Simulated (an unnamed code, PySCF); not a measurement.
Complex: C2H2 (SMILES C#C) (first 4 atoms) with C2H2 (SMILES C#C); geometry from B3LYP-D3(BJ)/def2-TZVP.
(charge 0, multiplicity 1):
```xyz
8

C      0.027    -0.064    -1.162
C     -0.018     0.009     0.033
H      0.067    -0.128    -2.222
H     -0.056     0.071     1.096
C     -0.358     0.509     3.804
C      0.346    -0.455     3.720
H     -0.982     1.366     3.883
H      0.971    -1.312     3.645
```

Quantity: the interaction energy.

Monomers are frozen at their geometry in the pair; levels with a basis set take the counterpoise correction.

Cores are frozen in the correlated methods. CBS(a, b) extrapolates the correlation energy as X⁻³ and adds the Hartree–Fock energy of set b.

The values were computed with the unnamed code (Gaussian basis) for Hartree–Fock, density functionals and correlated methods; PySCF for the dispersion terms. Each number belongs to the level named beside it.

Costs are ratios of core time to PBE/def2-TZVPPD (roughly 4 s), for whole runs (searches for the state included, and forces where a run took them) on one shared machine, so rough; each difference counts from -6.2 kJ/mol (MP2/CBS(aug-cc-pVTZ, aug-cc-pVQZ) + ΔCCSD(T)/aug-cc-pVDZ, a level with limits of its own).

| level | basis functions | cost |
|---|---|---|
| SVWN5/def2-TZVPPD | 216 | ×0.9 |
| PBE/def2-TZVPPD | 216 | ×1 |
| PBE-D3(BJ)/def2-TZVPPD | 216 | ×1 |
| revPBE-D3(BJ)/def2-TZVPPD | 216 | ×1 |
| BLYP-D3(BJ)/def2-TZVPPD | 216 | ×1 |
| BHLYP/def2-TZVPPD | 216 | ×1 |
| r2SCAN/def2-TZVPPD | 216 | ×2 |
| r2SCAN-D3(BJ)/def2-TZVPPD | 216 | ×2 |
| B2PLYP/def2-TZVPPD | 216 | ×3 |
| wB97X-V/def2-TZVPPD | 216 | ×3 |
| wB97M-V/def2-TZVPPD | 216 | ×3 |
| CCSD(T)/aug-cc-pVDZ | 128 | ×6 |

Each difference (kJ/mol): SVWN5/def2-TZVPPD -3.6; PBE/def2-TZVPPD 1.3; PBE-D3(BJ)/def2-TZVPPD -1.4; revPBE-D3(BJ)/def2-TZVPPD -0.7; BLYP-D3(BJ)/def2-TZVPPD 0.0; BHLYP/def2-TZVPPD 2.2; r2SCAN/def2-TZVPPD 1.2; r2SCAN-D3(BJ)/def2-TZVPPD 0.0; B2PLYP/def2-TZVPPD 2.1; wB97X-V/def2-TZVPPD 0.0; wB97M-V/def2-TZVPPD 0.1; CCSD(T)/aug-cc-pVDZ 1.4.

The unnamed code is an electronic-structure program.
